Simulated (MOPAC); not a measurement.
# PM7 run of C2H4FNO (SMILES N/C=C(\O)F)

Aim: a structure relaxation of C2H4FNO. 

The calculation is run with MOPAC 23.2.5.

7 further runs of the same task are left out: 7 set aside as unsound or not needed.

**1. The system as given**

The species is C2H4FNO (9 atoms), meant as a singlet with charge 0. As SMILES, `N/C=C(\O)F`. All atoms were displaced at random from a relaxed shape. The run starts from this shape.

Bond lengths: N1–C2 1.408 Å, C2–C3 1.320 Å, C3–O4 1.349 Å, C3–F5 1.366 Å, N1–H6 1.021 Å, N1–H7 1.008 Å, C2–H8 1.090 Å, O4–H9 0.943 Å. Angles: N1–C2–C3 124.1°, C2–C3–O4 125.8°, C2–C3–F5 121.2°, O4–C3–F5 113.0°, N1–C2–H8 116.1°, C3–C2–H8 119.6°, C2–N1–H6 111.6°, C2–N1–H7 113.9°, C3–O4–H9 108.9°, H6–N1–H7 109.3°.

**2. A structure relaxation at PM7**

File mol.mop:

```
pm7 cycles=300 gnorm=0.02 gradients mullik disp aux(precision=9) threads=1


N     -0.389408 +1     0.078148 +1    -1.473250 +1
C      0.563818 +1    -0.186457 +1    -0.471433 +1
C      0.316242 +1    -0.116058 +1     0.823533 +1
O     -0.811583 +1     0.363151 +1     1.386738 +1
F      1.240752 +1    -0.521404 +1     1.743131 +1
H     -1.222409 +1     0.528059 +1    -1.089969 +1
H     -0.034243 +1     0.630048 +1    -2.238428 +1
H      1.538725 +1    -0.532828 +1    -0.815976 +1
H     -1.125271 +1    -0.259879 +1     2.021804 +1
```

Command:

```
mopac mol.mop
```

mol.out:

```text
MOPAC v23.2.5
PM7 CALCULATION RESULTS
[...]
 *  GNORM      - EXIT WHEN GRADIENT NORM DROPS BELOW 0.020
[...]
           Empirical Formula: C2 H4 N O F  =     9 atoms
      MOLECULAR POINT GROUP   :   C1
[...]
 CYCLE:     1 TIME:   0.000 TIME LEFT:  2.00D  GRAD.:   145.428 HEAT: -74.40142
[...]
 CYCLE:    45 TIME:   0.004 TIME LEFT:  2.00D  GRAD.:     0.017 HEAT: -78.02669
[...]
     SCF FIELD WAS ACHIEVED
[...]
                              SUM =        -78.02669 KCAL/MOL = FINAL HEAT OF FORMATION
          TOTAL ENERGY            =      -1246.49298 EV
          ELECTRONIC ENERGY       =      -3568.57394 EV
          CORE-CORE REPULSION     =       2322.08097 EV
          COSMO AREA              =        103.80 SQUARE ANGSTROMS
          COSMO VOLUME            =         86.41 CUBIC ANGSTROMS
          GRADIENT NORM           =          0.01654          =       0.00551 PER ATOM
          IONIZATION POTENTIAL    =          8.662097 EV
          HOMO LUMO ENERGIES (EV) =         -8.662  0.695
          NO. OF FILLED LEVELS    =         15
          MOLECULAR WEIGHT        =         77.0581         POINT GROUP:  C1
[...]
                             CARTESIAN COORDINATES
   1    N       -0.394987065     0.089973673    -1.450601537
   2    C        0.600819115    -0.165469572    -0.487915472
   3    C        0.340670317    -0.138886178     0.832762509
   4    O       -0.806509280     0.353731676     1.352237271
   5    F        1.201282344    -0.536539632     1.753072353
   6    H       -1.251324887     0.470350636    -1.081407797
   7    H       -0.077927779     0.597935117    -2.257302492
   8    H        1.573693849    -0.472922369    -0.881443891
   9    H       -1.127753902    -0.164451879     2.132489825
           Empirical Formula: C2 H4 N O F  =     9 atoms
      MOLECULAR POINT GROUP   :   C1
[...]
              NET ATOMIC CHARGES AND DIPOLE CONTRIBUTIONS
  ATOM NO.   TYPE          CHARGE      No. of ELECS.   s-Pop       p-Pop
    1          N          -0.567867        5.5679     1.58372     3.98415
    2          C          -0.094060        4.0941     1.06733     3.02673
    3          C           0.252748        3.7473     1.08340     2.66385
    4          O          -0.483792        6.4838     1.83287     4.65092
    5          F          -0.184138        7.1841     1.96599     5.21815
    6          H           0.277121        0.7229     0.72288
    7          H           0.271255        0.7287     0.72874
    8          H           0.184118        0.8159     0.81588
    9          H           0.344616        0.6554     0.65538
 DIPOLE           X         Y         Z       TOTAL
 POINT-CHG.    -0.211     0.028    -1.135     1.155
 HYBRID        -0.293     0.652     0.702     1.002
 SUM           -0.504     0.680    -0.433     0.951
[...]
 * JOB ENDED NORMALLY *
[...]
```

Wall time 0.12 s (1 thread of Arm Neoverse N1, shared host).

Steps, from the record of the run:

| step | energy from the first frame kept (eV) | largest force (eV/Å) |
| --- | --- | --- |
| 0 | 0.0000 | 4.4649 |
| 2 | -0.1060 | 1.6495 |
| 4 | -0.1377 | 0.5714 |
| 6 | -0.1465 | 0.2994 |
| 8 | -0.1504 | 0.1933 |
| 10 | -0.1523 | 0.1750 |
| 12 | -0.1538 | 0.0738 |
| 14 | -0.1556 | 0.1076 |
| 16 | -0.1564 | 0.0270 |
| 18 | -0.1566 | 0.0175 |
| 20 | -0.1567 | 0.0119 |
| 22 | -0.1568 | 0.0132 |
| 24 | -0.1569 | 0.0159 |
| 26 | -0.1570 | 0.0161 |
| 28 | -0.1571 | 0.0120 |
| 30 | -0.1572 | 0.0104 |
| 32 | -0.1572 | 0.0049 |
| 34 | -0.1572 | 0.0007 |
| 36 | -0.1572 | 0.0007 |
| 38 | -0.1572 | 0.0009 |
| 40 | -0.1572 | 0.0007 |
| 42 | -0.1572 | 0.0014 |
| 44 | -0.1572 | 0.0004 |

After the run. Bond lengths: N1–C2 1.408 Å, C2–C3 1.346 Å, C3–O4 1.352 Å, C3–F5 1.321 Å, N1–H6 1.007 Å, N1–H7 1.005 Å, C2–H8 1.094 Å, O4–H9 0.990 Å. Angles: N1–C2–C3 122.0°, C2–C3–O4 123.2°, C2–C3–F5 123.5°, O4–C3–F5 113.2°, N1–C2–H8 115.7°, C3–C2–H8 122.0°, C2–N1–H6 114.8°, C2–N1–H7 114.7°, C3–O4–H9 112.8°, H6–N1–H7 111.8°.

**3. Outcome**

Level: PM7.

```
               quantity           value
total energy at the end    -45.80777 Eh
          dipole moment          0.95 D
            HOMO energy        -8.66 eV
            LUMO energy         0.69 eV
          HOMO–LUMO gap         9.36 eV
      dispersion energy    -1.54 kJ/mol
      heat of formation  -78.0 kcal/mol
```

What this shows: At the final geometry: Bond lengths: N1–C2 1.408 Å, C2–C3 1.346 Å, C3–O4 1.352 Å, C3–F5 1.321 Å, N1–H6 1.007 Å, N1–H7 1.005 Å, C2–H8 1.094 Å, O4–H9 0.990 Å. Angles: N1–C2–C3 122.0°, C2–C3–O4 123.2°, C2–C3–F5 123.5°, O4–C3–F5 113.2°, N1–C2–H8 115.7°, C3–C2–H8 122.0°, C2–N1–H6 114.8°, C2–N1–H7 114.7°, C3–O4–H9 112.8°, H6–N1–H7 111.8°. The optimisation took 44 steps and changed the energy by -0.157 eV.
